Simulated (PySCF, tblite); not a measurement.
# C₃H₆O: protonation, NMR shifts

Wanted: protonation, NMR shifts for C₃H₆O (`CC(C)=O`).

Computed with tblite 0.8.0 and PySCF 2.14.0 and routines of our own; the level stands in each step. Atoms count from 0.

## Step 1: The starting structure

10 atoms, charge 0, multiplicity 1; geometry from: start built from the parent or by distance geometry.

## Step 2: Geometry optimisation with GFN2-xTB

What the job is given:

```
{"job": {"kind": "relax", "xc": "GFN2-xTB", "basis": "xTB"}, "charge": 0, "multiplicity": 1}
C     -1.276700     0.118500    -0.238500
C     -0.070000    -0.284300     0.506300
C      1.315600     0.009100    -0.010000
O     -0.158900    -0.877100     1.583300
H     -1.774000    -0.750100    -0.668600
H     -1.020800     0.807300    -1.087700
H     -1.992900     0.671100     0.424500
H      1.901300     0.663900     0.653400
H      1.916300    -0.891700    -0.223800
H      1.177800     0.542900    -0.983900
```

Launch:

```console
$ OMP_NUM_THREADS=1 python redox_run.py task.json out
```

This one command runs all jobs of the session in turn.

The log of the run:

```text
step      E/eV     max force
  0    -368.02208    3.200
  1    -368.12649    3.036
  2    -368.18062    0.636
  3    -368.19539    0.331
  4    -368.20889    0.310
  5    -368.21398    0.169
  6    -368.21585    0.115
  7    -368.21759    0.139
  8    -368.21924    0.159
  9    -368.22008    0.085
 10    -368.22031    0.034
 11    -368.22040    0.033
 12    -368.22048    0.037
 13    -368.22056    0.033
 14    -368.22063    0.025
 15    -368.22070    0.033
 16    -368.22079    0.036
 17    -368.22090    0.050
 18    -368.22103    0.054
 19    -368.22122    0.053
 20    -368.22150    0.063
 21    -368.22191    0.084
 22    -368.22247    0.099
 23    -368.22319    0.096
 24    -368.22416    0.109
 25    -368.22566    0.150
 26    -368.22799    0.196
 27    -368.23086    0.254
 28    -368.22532    0.457
 29    -368.23617    0.166
 30    -368.23830    0.112
 31    -368.24129    0.180
 32    -368.24390    0.223
 33    -368.24875    0.225
 34    -368.25410    0.218
 35    -368.25909    0.166
 36    -368.25911    0.341
 37    -368.26273    0.146
 38    -368.26410    0.110
 39    -368.26595    0.099
 40    -368.26663    0.100
 41    -368.26724    0.059
 42    -368.26749    0.031
 43    -368.26757    0.026
 44    -368.26763    0.025
 45    -368.26773    0.035
 46    -368.26785    0.037
 47    -368.26795    0.024
 48    -368.26799    0.016
 49    -368.26801    0.015
 50    -368.26803    0.012
 51    -368.26806    0.010
 52    -368.26807    0.009
 53    -368.24093    0.854
 54    -368.26418    0.412
 55    -368.27224    0.258
 56    -368.27321    0.138
 57    -368.27372    0.054
 58    -368.27379    0.056
 59    -368.27387    0.029
 60    -368.27390    0.020
 61    -368.27393    0.023
 62    -368.27396    0.023
 63    -368.27400    0.022
 64    -368.27405    0.026
 65    -368.27411    0.033
 66    -368.27422    0.041
 67    -368.27441    0.049
 68    -368.27478    0.072
 69    -368.27537    0.110
 70    -368.27608    0.118
 71    -368.27692    0.084
 72    -368.27773    0.102
 73    -368.27855    0.108
 74    -368.27902    0.160
 75    -368.27974    0.094
 76    -368.28036    0.070
 77    -368.28090    0.070
 78    -368.28149    0.075
 79    -368.28203    0.065
 80    -368.28239    0.045
 81    -368.28258    0.061
 82    -368.28282    0.057
 83    -368.28301    0.034
 84    -368.28314    0.024
 85    -368.28318    0.020
 86    -368.28326    0.025
 87    -368.28333    0.026
 88    -368.28339    0.020
 89    -368.28342    0.013
 90    -368.28343    0.011
 91    -368.28345    0.009
```

Step by step: (not every step is listed)

```tsv
step	energy from step 0 (eV)	largest force (eV/Å)
0	0.0000	3.2003
1	-0.1044	3.0356
2	-0.1585	0.6362
3	-0.1733	0.3312
4	-0.1868	0.3103
5	-0.1919	0.1685
6	-0.1938	0.1148
7	-0.1955	0.1392
8	-0.1972	0.1586
15	-0.1986	0.0326
22	-0.2004	0.0990
29	-0.2141	0.1660
36	-0.2370	0.3406
43	-0.2455	0.0260
50	-0.2459	0.0122
57	-0.2516	0.0538
64	-0.2520	0.0262
71	-0.2548	0.0838
78	-0.2594	0.0746
85	-0.2611	0.0204
86	-0.2612	0.0251
87	-0.2612	0.0257
88	-0.2613	0.0198
89	-0.2613	0.0132
90	-0.2613	0.0114
91	-0.2614	0.0092
```

Distances of close pairs at the start and the end, largest changes first:

```tsv
bond	before (Å)	after (Å)	change (Å)
C0–H5	1.123	1.087	-0.036
C0–C1	1.474	1.509	+0.035
C0–H6	1.122	1.087	-0.035
C2–H9	1.119	1.087	-0.032
C1–O3	1.233	1.204	-0.029
C2–H8	1.104	1.087	-0.017
C2–H7	1.101	1.089	-0.012
C1–C2	1.507	1.509	+0.001
```

The end geometry stands in the next job.

## Step 3: Infrared spectrum with GFN2-xTB

What the job is given:

```
{"job": {"kind": "ir", "xc": "GFN2-xTB", "basis": "xTB"}, "charge": 0, "multiplicity": 1}
C     -1.239652     0.247228    -0.193208
C     -0.059644    -0.299203     0.572581
C      1.275065    -0.066979    -0.091498
O     -0.173998    -0.873548     1.624009
H     -1.454714    -0.422726    -1.024708
H     -1.014975     1.230154    -0.598660
H     -2.116199     0.296142     0.447575
H      1.543266     0.982525     0.019184
H      2.042494    -0.673733     0.381300
H      1.220180    -0.291841    -1.153366
```

The log of the run:

```text
mode    cm-1     km/mol
  1     101.7      0.27
  2     107.4      0.34
  3     377.4      1.38
  4     485.0      0.63
  5     519.1     14.71
  6     837.9      5.30
  7     876.1      0.05
  8     933.8      5.44
  9    1057.6     36.50
 10    1067.0      4.15
 11    1197.2    173.92
 12    1366.3     45.06
 13    1372.1     26.78
 14    1447.8      2.83
 15    1455.9     14.40
 16    1458.7      5.97
 17    1467.1     14.51
 18    1783.5    341.72
 19    3016.2      4.50
 20    3020.3      9.14
 21    3041.4      9.60
 22    3043.1      9.53
 23    3056.5     16.17
 24    3059.8     15.97
ZPE 216.217  H(298)-E 232.752  G(298)-E 145.198 kJ/mol  S 293.65 J/(mol K)
```

Which atoms move in the most intense modes:

```tsv
cm⁻¹	km/mol	atoms
519	14.7	O3 42 %, C0 13 %, C2 13 %, C1 10 %
1058	36.5	C1 29 %, H4 14 %, H7 13 %
1197	173.9	C1 62 %, H8 10 %
1366	45.1	H7 16 %, H9 14 %, H4 14 %, H5 12 %
1372	26.8	H4 16 %, H5 15 %, H7 14 %, H9 14 %
1784	341.7	C1 62 %, O3 36 %
3056	16.2	H6 81 %
3060	16.0	H8 83 %
```

## Step 4: Optimising the geometry at PBE0-D3(BJ)/def2-SVP

The job, as its differences from that of step 3:

```diff
@@ -1,2 +1,2 @@
-{"job": {"kind": "ir", "xc": "GFN2-xTB", "basis": "xTB"}, "charge": 0, "multiplicity": 1}
+{"job": {"xc": "PBE0", "basis": "def2-SVP", "d3": "d3bj", "grid": 1, "kind": "geom"}, "charge": 0, "multiplicity": 1}
 C     -1.239652     0.247228    -0.193208
```

The log of the run:

```text
step   0  E = -192.79013265  max force = 0.009341
step   1  E = -192.79103116  max force = 0.002073
step   2  E = -192.79105440  max force = 0.000212
step   3  E = -192.79107272  max force = 0.001248
step   4  E = -192.79108656  max force = 0.001562
step   5  E = -192.79109932  max force = 0.000894
step   6  E = -192.79110573  max force = 0.000089
optimisation converged
```

Wall time 13 s (1 thread of Intel Xeon Platinum 8488C, shared host).

Relaxation path:

```tsv
step	energy from step 0 (eV)	largest force component (eV/Å)
0	0.0000	0.4803
1	-0.0244	0.1066
2	-0.0251	0.0109
3	-0.0256	0.0642
4	-0.0260	0.0803
5	-0.0263	0.0460
6	-0.0265	0.0046
```

Distances of close pairs at the start and the end, largest changes first:

```tsv
bond	before (Å)	after (Å)	change (Å)
C2–H9	1.087	1.101	+0.015
C0–H5	1.087	1.101	+0.014
C2–H7	1.089	1.102	+0.013
C0–H4	1.089	1.102	+0.013
C2–H8	1.087	1.097	+0.010
C0–H6	1.087	1.097	+0.010
C1–O3	1.204	1.207	+0.003
C1–C2	1.509	1.510	+0.002
```

The end geometry stands in the next job.

```tsv
at the end point	value
point group (found at 0.08 Å tolerance)	C2
rotational constants (GHz, main isotopes)	10.200, 8.550, 4.938
dipole moment (D)	2.85
```

## Step 5: Harmonic vibrations (C3H6O): PBE0-D3(BJ)/def2-SVP

What the job is given:

```
{"job": {"xc": "PBE0", "basis": "def2-SVP", "d3": "d3bj", "grid": 2, "kind": "hessian"}, "charge": 0, "multiplicity": 1}
C     -1.225461     0.362753    -0.211092
C     -0.103347    -0.317070     0.537481
C      1.280246    -0.176015    -0.051580
O     -0.301433    -0.941489     1.550992
H     -1.365187    -0.122057    -1.191115
H     -0.986010     1.419121    -0.409414
H     -2.155286     0.288270     0.366187
H      1.595741     0.879464    -0.018829
H      1.989272    -0.786150     0.521498
H      1.290727    -0.479261    -1.110278
```

The log of the run:

```text
coarse grid: 8064 points
cycle   1  E = -192.6296079205  dE =  3.564e-01  |g| = 7.738e-01  |ddm| = 3.073e+00
cycle   2  E = -192.2559205444  dE =  3.737e-01  |g| = 1.571e+00  |ddm| = 3.743e+00
cycle   3  E = -192.7522649586  dE = -4.963e-01  |g| = 1.413e-01  |ddm| = 2.961e+00
cycle   4  E = -192.7569144703  dE = -4.650e-03  |g| = 4.711e-02  |ddm| = 1.693e-01
cycle   5  E = -192.7574453602  dE = -5.309e-04  |g| = 5.800e-03  |ddm| = 4.404e-02
cycle   6  E = -192.7574513790  dE = -6.019e-06  |g| = 2.174e-03  |ddm| = 5.941e-03
final grid: 77064 points
cycle   7  E = -192.7910979249  dE =  1.309e-06  |g| = 1.202e-02  |ddm| = 1.976e-02
cycle   8  E = -192.7910172228  dE =  8.070e-05  |g| = 2.352e-02  |ddm| = 3.311e-02
cycle   9  E = -192.7911270286  dE = -1.098e-04  |g| = 1.597e-03  |ddm| = 2.354e-02
cycle  10  E = -192.7911276043  dE = -5.756e-07  |g| = 7.754e-05  |ddm| = 1.483e-03
cycle  11  E = -192.7911276057  dE = -1.498e-09  |g| = 2.291e-05  |ddm| = 1.832e-04
cycle  12  E = -192.7911276059  dE = -1.402e-10  |g| = 6.145e-06  |ddm| = 4.901e-05
cycle  13  E = -192.7911276059  dE = -9.663e-12  |g| = 1.356e-06  |ddm| = 9.152e-06
converged SCF energy = -192.7911276059

mode    cm-1
  1      54.1
  2     132.7
  3     381.8
  4     489.1
  5     542.3
  6     812.3
  7     860.6
  8     885.9
  9    1068.8
 10    1104.4
 11    1239.0
 12    1356.0
 13    1381.2
 14    1424.7
 15    1433.4
 16    1438.0
 17    1457.7
 18    1875.0
 19    3056.3
 20    3061.3
 21    3144.6
 22    3149.9
 23    3198.5
 24    3199.0
ZPE 219.794  H(298)-E 236.430  G(298)-E 148.708 kJ/mol  S 294.22 J/(mol K)
```

Wall time 77 s (1 thread of Intel Xeon Platinum 8488C, shared host); peak memory 1.3 GiB.

Zero-point energy 219.79 kJ/mol (xTB gave 216.22).

## Step 6: Single point (C3H6O): wB97X-D3(BJ)/def2-TZVP

Geometry: PBE0-D3(BJ)/def2-SVP.

The job, as its differences from that of step 5:

```diff
@@ -1,2 +1,2 @@
-{"job": {"xc": "PBE0", "basis": "def2-SVP", "d3": "d3bj", "grid": 2, "kind": "hessian"}, "charge": 0, "multiplicity": 1}
+{"job": {"kind": "sp", "xc": "wB97X", "basis": "def2-TZVP", "d3": "d3bj", "grid": 2}, "charge": 0, "multiplicity": 1}
 C     -1.225461     0.362753    -0.211092
```

The log of the run:

```text
coarse grid: 8064 points
cycle   1  E = -193.1781995559  dE =  5.020e-01  |g| = 8.120e-01  |ddm| = 2.192e+00
cycle   2  E = -193.0609052388  dE =  1.173e-01  |g| = 1.211e+00  |ddm| = 2.450e+00
cycle   3  E = -193.3139702902  dE = -2.531e-01  |g| = 4.909e-02  |ddm| = 1.738e+00
cycle   4  E = -193.3145850474  dE = -6.148e-04  |g| = 2.560e-02  |ddm| = 1.018e-01
cycle   5  E = -193.3147611452  dE = -1.761e-04  |g| = 6.427e-03  |ddm| = 4.234e-02
cycle   6  E = -193.3147781366  dE = -1.699e-05  |g| = 1.788e-03  |ddm| = 2.210e-02
cycle   7  E = -193.3147798908  dE = -1.754e-06  |g| = 5.276e-04  |ddm| = 1.032e-02
final grid: 77064 points
cycle   8  E = -193.3076807558  dE = -3.216e-05  |g| = 4.680e-03  |ddm| = 2.970e-02
cycle   9  E = -193.3076787167  dE =  2.039e-06  |g| = 5.899e-03  |ddm| = 7.120e-03
cycle  10  E = -193.3076845525  dE = -5.836e-06  |g| = 4.083e-04  |ddm| = 4.709e-03
cycle  11  E = -193.3076845822  dE = -2.970e-08  |g| = 1.477e-04  |ddm| = 4.006e-04
cycle  12  E = -193.3076845879  dE = -5.761e-09  |g| = 1.844e-05  |ddm| = 1.770e-04
converged SCF energy = -193.3076845879
```

It took 4.9 s on 1 thread of Intel Xeon Platinum 8488C, shared host; peak memory 0.61 GiB.

## Step 7: Relaxing the molecule with GFN2-xTB

This step treats C3H7O+, `CC(C)=[OH+]`.

What the job is given:

```
{"job": {"kind": "relax", "xc": "GFN2-xTB", "basis": "xTB"}, "charge": 1, "multiplicity": 1}
C     -1.209200     0.356600    -0.216400
C     -0.114100    -0.308400     0.514500
C      1.297700    -0.183600    -0.048400
O     -0.303900    -0.926900     1.530400
H     -1.368400    -0.125900    -1.179800
H     -0.997000     1.417400    -0.418200
H     -2.154900     0.294100     0.355200
H      1.607200     0.888500    -0.013800
H      1.998300    -0.793000     0.520300
H      1.281400    -0.481900    -1.105000
H      0.134900     0.505900     1.146700
```

The log of the run:

```text
step      E/eV     max force
  0    -365.93990    4.255
  1    -366.09349    2.768
  2    -366.18166    0.848
  3    -366.21148    0.695
  4    -366.24621    1.095
  5    -366.30280    1.152
  6    -366.33650    0.970
  7    -366.46679    2.500
  8    -366.62910    4.488
  9    -366.65188    6.191
 10    -366.47484    4.677
 11    -366.39314    6.198
 12    -366.53977    4.847
 13    -366.66601    4.877
 14    -367.60024    6.019
 15    -367.65982    7.240
 16    -368.10753    5.208
 17    -368.35103    4.560
 18    -368.90509    2.700
 19    -369.17588    2.396
 20    -369.42228    1.873
 21    -369.64685    0.785
 22    -369.71361    0.637
 23    -369.77125    0.893
 24    -369.78640    1.490
 25    -369.85326    0.675
 26    -369.88273    0.522
 27    -369.90727    0.452
 28    -369.93047    0.469
 29    -369.95685    0.371
 30    -369.97320    0.387
 31    -369.98138    0.265
 32    -369.98486    0.180
 33    -369.98694    0.095
 34    -369.98795    0.086
 35    -369.98862    0.084
 36    -369.98918    0.063
 37    -369.98965    0.050
 38    -369.98996    0.037
 39    -369.99011    0.026
 40    -369.99020    0.024
 41    -369.99029    0.026
 42    -369.99039    0.038
 43    -369.99051    0.039
 44    -369.99063    0.028
 45    -369.99076    0.027
 46    -369.99092    0.033
 47    -369.99110    0.043
 48    -369.99131    0.047
 49    -369.99155    0.040
 50    -369.99181    0.041
 51    -369.99208    0.041
 52    -369.99237    0.045
 53    -369.99273    0.056
 54    -369.99317    0.072
 55    -369.99363    0.067
 56    -369.99409    0.063
 57    -369.99459    0.069
 58    -369.99532    0.087
 59    -369.99661    0.109
 60    -369.99924    0.133
 61    -370.00233    0.171
 62    -369.94896    1.142
 63    -370.00497    0.166
 64    -370.00601    0.110
 65    -370.00740    0.087
 66    -370.00858    0.142
 67    -370.00908    0.053
 68    -370.00937    0.036
 69    -370.00959    0.023
 70    -370.00966    0.025
 71    -370.00976    0.026
 72    -370.00986    0.023
 73    -370.00997    0.022
 74    -370.01006    0.025
 75    -370.01015    0.025
 76    -370.01019    0.015
 77    -370.01022    0.011
 78    -370.01022    0.007
```

The steps of the relaxation: (not every step is listed) (the energy doesn't fall at every step)

```tsv
step	energy from step 0 (eV)	largest force (eV/Å)
0	0.0000	4.2555
1	-0.1536	2.7682
2	-0.2418	0.8485
3	-0.2716	0.6952
4	-0.3063	1.0948
5	-0.3629	1.1520
6	-0.3966	0.9700
7	-0.5269	2.4998
8	-0.6892	4.4884
14	-1.6603	6.0186
20	-3.4824	1.8729
26	-3.9428	0.5219
32	-4.0450	0.1802
38	-4.0501	0.0366
44	-4.0507	0.0277
50	-4.0519	0.0413
56	-4.0542	0.0631
62	-4.0091	1.1420
68	-4.0695	0.0355
73	-4.0701	0.0220
74	-4.0702	0.0252
75	-4.0702	0.0252
76	-4.0703	0.0150
77	-4.0703	0.0107
78	-4.0703	0.0071
```

Distances of close pairs at the start and the end, largest changes first:

```tsv
bond	before (Å)	after (Å)	change (Å)
C1–H10	1.061	1.931	+0.871
O3–H10	1.547	0.979	-0.568
C1–O3	1.204	1.269	+0.065
C1–C2	1.525	1.461	-0.064
C2–H7	1.116	1.097	-0.020
C0–H6	1.107	1.089	-0.018
C0–C1	1.475	1.460	-0.015
C0–H5	1.100	1.089	-0.012
```

The next job starts from the end point, and lists it.

## Step 8: Vibrational analysis with GFN2-xTB

What the job is given:

```
{"job": {"kind": "ir", "xc": "GFN2-xTB", "basis": "xTB"}, "charge": 1, "multiplicity": 1}
C     -1.256428     0.328536    -0.373941
C     -0.093233    -0.012935     0.439342
C      1.247247    -0.025620    -0.140618
O     -0.309276    -0.285811     1.659718
H     -1.566510    -0.568309    -0.922754
H     -1.022497     1.077384    -1.129000
H     -2.101656     0.630821     0.242489
H      1.626667     1.003503    -0.148668
H      1.955430    -0.627074     0.428987
H      1.236416    -0.337643    -1.184379
H      0.455726    -0.540030     2.214353
```

The log of the run:

```text
mode    cm-1     km/mol
  1      77.3      4.91
  2     144.6      6.84
  3     382.5      0.49
  4     466.4     13.51
  5     483.1     11.55
  6     692.3    138.50
  7     866.5     36.79
  8     898.8     11.25
  9     958.2     20.41
 10    1008.8     84.72
 11    1039.0      5.45
 12    1076.7    155.22
 13    1321.5    215.31
 14    1333.7    231.99
 15    1337.3     59.15
 16    1362.8     64.23
 17    1374.5     29.44
 18    1411.7     63.89
 19    1434.7    116.65
 20    1519.1    339.82
 21    2942.4     28.28
 22    2944.8     45.53
 23    3030.1     13.30
 24    3033.7     18.44
 25    3039.8      8.52
 26    3052.1      8.43
 27    3294.2    137.50
ZPE 242.404  H(298)-E 259.354  G(298)-E 169.542 kJ/mol  S 301.23 J/(mol K)
```

Which atoms move in the most intense modes:

```tsv
cm⁻¹	km/mol	atoms
692	138.5	H10 66 %, H7 10 %
1009	84.7	C1 27 %, H7 13 %, H4 13 %
1077	155.2	H10 58 %, O3 15 %
1322	215.3	H5 31 %, H4 27 %, H6 12 %
1334	232.0	H9 24 %, H7 20 %, C2 12 %, H8 11 %
1435	116.7	H9 29 %, H8 23 %, C1 13 %, C2 13 %
1519	339.8	C1 59 %, O3 22 %
3294	137.5	H10 94 %
```

## Step 9: Geometry optimisation at PBE0-D3(BJ)/def2-SVP

This step treats C3H7O+, `CC(C)=[OH+]`.

The job, as its differences from that of step 8:

```diff
@@ -1,2 +1,2 @@
-{"job": {"kind": "ir", "xc": "GFN2-xTB", "basis": "xTB"}, "charge": 1, "multiplicity": 1}
+{"job": {"xc": "PBE0", "basis": "def2-SVP", "d3": "d3bj", "grid": 1, "kind": "geom"}, "charge": 1, "multiplicity": 1}
 C     -1.256428     0.328536    -0.373941
```

The log of the run:

```text
step   0  E = -193.11738632  max force = 0.008048
step   1  E = -193.11848084  max force = 0.002442
step   2  E = -193.11851949  max force = 0.001552
step   3  E = -193.11854905  max force = 0.000829
step   4  E = -193.11855835  max force = 0.000173
optimisation converged
```

Wall time 11 s (1 thread of Intel Xeon Platinum 8488C, shared host).

The steps of the relaxation:

```tsv
step	energy from step 0 (eV)	largest force component (eV/Å)
0	0.0000	0.4138
1	-0.0298	0.1256
2	-0.0308	0.0798
3	-0.0316	0.0426
4	-0.0319	0.0089
```

Distances of close pairs at the start and the end, largest changes first:

```tsv
bond	before (Å)	after (Å)	change (Å)
C0–H4	1.096	1.109	+0.013
C2–H9	1.089	1.102	+0.012
C2–H7	1.097	1.108	+0.011
C0–H6	1.089	1.098	+0.009
C0–H5	1.089	1.098	+0.009
C2–H8	1.090	1.099	+0.009
C1–C2	1.461	1.466	+0.006
C0–C1	1.460	1.463	+0.004
```

The end geometry stands in the next job.

```tsv
at the end point	value
point group (found at 0.08 Å tolerance)	C1
rotational constants (GHz, main isotopes)	9.878, 8.432, 4.819
```

## Step 10: Harmonic vibrations (C₃H₇O+): PBE0-D3(BJ)/def2-SVP

What the job is given:

```
{"job": {"xc": "PBE0", "basis": "def2-SVP", "d3": "d3bj", "grid": 2, "kind": "hessian"}, "charge": 1, "multiplicity": 1}
C     -1.254206     0.438142    -0.340101
C     -0.100947    -0.052658     0.415325
C      1.266191    -0.009685    -0.113520
O     -0.352986    -0.527266     1.566827
H     -1.610824    -0.415539    -0.952361
H     -0.973971     1.236417    -1.039783
H     -2.077361     0.732334     0.324628
H      1.587834     1.049969    -0.096710
H      1.982890    -0.611899     0.461649
H      1.273352    -0.303066    -1.175338
H      0.426403    -0.884892     2.034004
```

The log of the run:

```text
coarse grid: 8688 points
cycle   1  E = -193.0206991280  dE =  6.974e-01  |g| = 5.614e-01  |ddm| = 3.146e+00
cycle   2  E = -192.9388302529  dE =  8.187e-02  |g| = 8.764e-01  |ddm| = 1.092e+00
cycle   3  E = -193.0839295238  dE = -1.451e-01  |g| = 1.164e-01  |ddm| = 6.576e-01
cycle   4  E = -193.0867125474  dE = -2.783e-03  |g| = 3.353e-02  |ddm| = 1.205e-01
cycle   5  E = -193.0869600852  dE = -2.475e-04  |g| = 4.957e-03  |ddm| = 3.273e-02
cycle   6  E = -193.0869651352  dE = -5.050e-06  |g| = 1.569e-03  |ddm| = 6.068e-03
final grid: 82440 points
cycle   7  E = -193.1185745925  dE = -1.256e-05  |g| = 8.271e-03  |ddm| = 1.764e-02
cycle   8  E = -193.1185518471  dE =  2.275e-05  |g| = 1.362e-02  |ddm| = 1.564e-02
cycle   9  E = -193.1185886255  dE = -3.678e-05  |g| = 1.009e-03  |ddm| = 9.853e-03
cycle  10  E = -193.1185888472  dE = -2.217e-07  |g| = 6.183e-05  |ddm| = 7.872e-04
cycle  11  E = -193.1185888480  dE = -7.914e-10  |g| = 3.155e-05  |ddm| = 1.084e-04
cycle  12  E = -193.1185888482  dE = -2.414e-10  |g| = 7.878e-06  |ddm| = 4.030e-05
cycle  13  E = -193.1185888482  dE = -1.700e-11  |g| = 1.403e-06  |ddm| = 9.084e-06
converged SCF energy = -193.1185888482

mode    cm-1
  1     103.2
  2     149.5
  3     401.9
  4     485.8
  5     515.7
  6     715.9
  7     858.3
  8     909.5
  9     950.7
 10    1059.4
 11    1075.4
 12    1155.6
 13    1326.9
 14    1344.2
 15    1378.0
 16    1397.1
 17    1425.1
 18    1442.2
 19    1508.9
 20    1654.4
 21    3031.4
 22    3042.4
 23    3133.1
 24    3146.2
 25    3193.5
 26    3218.2
 27    3715.6
ZPE 253.239  H(298)-E 269.787  G(298)-E 180.669 kJ/mol  S 298.90 J/(mol K)
```

It took 98 s on 1 thread of Intel Xeon Platinum 8488C, shared host; peak memory 1.3 GiB.

Zero-point energy 253.24 kJ/mol (xTB gave 242.40).

## Step 11: Single point (C₃H₇O+): wB97X-D3(BJ)/def2-TZVP

Geometry: PBE0-D3(BJ)/def2-SVP.

The job, as its differences from that of step 10:

```diff
@@ -1,2 +1,2 @@
-{"job": {"xc": "PBE0", "basis": "def2-SVP", "d3": "d3bj", "grid": 2, "kind": "hessian"}, "charge": 1, "multiplicity": 1}
+{"job": {"kind": "sp", "xc": "wB97X", "basis": "def2-TZVP", "d3": "d3bj", "grid": 2}, "charge": 1, "multiplicity": 1}
 C     -1.254206     0.438142    -0.340101
```

The log of the run:

```text
coarse grid: 8688 points
cycle   1  E = -193.5596731466  dE =  9.041e-01  |g| = 6.019e-01  |ddm| = 2.211e+00
cycle   2  E = -193.5719641273  dE = -1.229e-02  |g| = 6.370e-01  |ddm| = 7.398e-01
cycle   3  E = -193.6414191201  dE = -6.945e-02  |g| = 7.485e-02  |ddm| = 3.331e-01
cycle   4  E = -193.6423604797  dE = -9.414e-04  |g| = 2.991e-02  |ddm| = 6.820e-02
cycle   5  E = -193.6425387019  dE = -1.782e-04  |g| = 4.585e-03  |ddm| = 3.316e-02
cycle   6  E = -193.6425453892  dE = -6.687e-06  |g| = 1.192e-03  |ddm| = 8.405e-03
final grid: 82440 points
cycle   7  E = -193.6334337208  dE = -3.875e-05  |g| = 4.165e-03  |ddm| = 3.170e-02
cycle   8  E = -193.6334337664  dE = -4.561e-08  |g| = 4.304e-03  |ddm| = 4.219e-03
cycle   9  E = -193.6334368274  dE = -3.061e-06  |g| = 4.568e-04  |ddm| = 2.214e-03
cycle  10  E = -193.6334368628  dE = -3.544e-08  |g| = 1.551e-04  |ddm| = 3.486e-04
cycle  11  E = -193.6334368689  dE = -6.074e-09  |g| = 2.080e-05  |ddm| = 1.293e-04
converged SCF energy = -193.6334368689
```

Run time: 5.6 s. Hardware: 1 thread of Intel Xeon Platinum 8488C, shared host; peak memory 0.6 GiB.

(Continued in part 2 of 2.)
